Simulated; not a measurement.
The gradient vanishes at this geometry of disilane.

```xyz
8

Si    -1.1736     0.1216    -0.0211
Si     1.1736    -0.1217     0.0211
H     -1.7812    -0.8057    -1.0263
H     -1.5512     1.5230    -0.3855
H     -1.7593    -0.1897     1.3203
H      1.6134    -1.1580    -0.9648
H      1.6351    -0.5408     1.3815
H      1.8431     1.1711    -0.3252
```
Charge 0, spin multiplicity 1.

Minimum or saddle, according to PBE/def2-TZVP, restricted as run?

First-order saddle, 131i cm⁻¹. Harmonic wavenumbers (cm⁻¹): 131i, 395, 395, 417, 584, 584, 805, 880, 907, 907, 910, 910, 2151, 2158, 2164, 2164, 2172, 2172. The imaginary mode twists the two SiH₃ groups against each other, moving all six H atoms equally. Stepping along it and relaxing lowers the energy by 4.05 kJ/mol: the bonds are kept (that point against this one: another conformation, H–Si–Si–H torsions 60° against 0/120°), and the point group is then D3d (minimum).
